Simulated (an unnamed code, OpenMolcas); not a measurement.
## How methods differ on [CF3]− (SMILES F[C-](F)F)

The species is [CF3]− (4 atoms), meant as a singlet with charge -1. SMILES: `F[C-](F)F`. The coordinates come from a PBE0-D4/def2-TZVPD relaxation.

```xyz
4

F    -1.2221    0.0388    0.3319
C    -0.0667   -0.1005   -0.4815
F     0.6702   -1.0344    0.2937
F     0.6187    1.0961   -0.1442
```

Each level gives the energy change with the C2–F4 bond stretched from 1.420 to 1.775 Å (eV). The values are calculated.

```tsv
level	kind	program	value (eV)	less FCI/STO-3G	CPU time (all runs)
HF/STO-3G (restricted)	Hartree–Fock	unnamed code	1.64	+0.75	0.16 s
SVWN5/STO-3G (restricted)	LDA	OpenMolcas	0.67	-0.22	-
PBE/STO-3G (restricted)	GGA	unnamed code	0.39	-0.50	1.7 s
r2SCAN/STO-3G (restricted)	meta-GGA	OpenMolcas	0.55	-0.34	-
M06-2X/STO-3G (restricted)	hybrid meta-GGA	OpenMolcas	1.06	+0.17	-
HSE06/STO-3G (restricted)	range-separated hybrid	unnamed code	0.81	-0.08	2.1 s
RPA@PBE/STO-3G (restricted)	RPA	unnamed code	0.57	-0.32	2.6 s
MP2/STO-3G (restricted)	perturbation theory	unnamed code	1.14	+0.25	0.18 s
ACPF/STO-3G (restricted)	coupled cluster or CI	OpenMolcas	0.83	-0.06	-
FCI/STO-3G	exact in the basis	unnamed code	0.89	0.00	1.7 s
```

FCI/STO-3G is exact within its basis and frozen core, so for wave-function methods in that basis the difference is their error; functionals converge differently with the basis, so for them it is only a difference. Where it was recorded, the anion's HOMO is positive in SVWN5/STO-3G, r2SCAN/STO-3G, M06-2X/STO-3G, ACPF/STO-3G: a fault of the level (basis or self-interaction), which says nothing on whether the real anion is bound. Sets without diffuse functions describe the anion poorly. The first shape isn't each level's own minimum. The values span 0.39 to 1.64 eV. All rows use very small basis sets, so none should be taken for the real molecule's value. In so small a basis fixed costs decide the times, and correlated methods can beat functionals. Times are those of the runs behind each value, whatever else they computed, on shared processors of several kinds: orders of magnitude only.
